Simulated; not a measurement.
We consider pyrite RuS2, described by rVV10 (PAW).

Settings: plane-wave cutoff 520 eV, 6×6×6 k mesh, Fermi–Dirac smearing 0.01 eV, no spin polarisation, scalar-relativistic PAW data made under PBE.

Shape and atoms are relaxed at each volume.

Pressure at four volumes; x = ln(V/15.563 Å³). One pressure is withheld.

```tsv
V (Å³/atom)	x	P (GPa)
14.940	-0.0409	?
15.251	-0.0203	3.37
15.563	0.0000	0.01
16.185	0.0392	-5.63
```

Q: Pass a parabola P(x) through the three rows shown, estimate the bulk modulus and its pressure derivative near zero pressure, and predict the withheld pressure.

A: Slopes between the rows: (0.01 − (3.37))/(0.0000 − (-0.0203)) = -165.52 and (-5.63 − (0.01))/(0.0392 − (0.0000)) = -143.88 GPa. Their difference over the span 0.0595 is c = 21.64/0.0595 = 363.7 GPa, so P(x) = 3.37 + (-165.52)(x − (-0.0203)) + 363.7 (x − (-0.0203))(x − (0.0000)). At the middle row B = −dP/dx = −[-165.52 + 363.7 × 0.0203] = 158.1 GPa, and B′ = dB/dP = 2c/B = 4.6. At x = -0.0409 the parabola gives 7.09 GPa; the run gives 7.13 GPa. The Birch–Murnaghan fit to the energies at all volumes has B0 = 158 GPa and B′ = 4.8.

Note: the bulk modulus comes from volumes at which shape and atoms were relaxed.
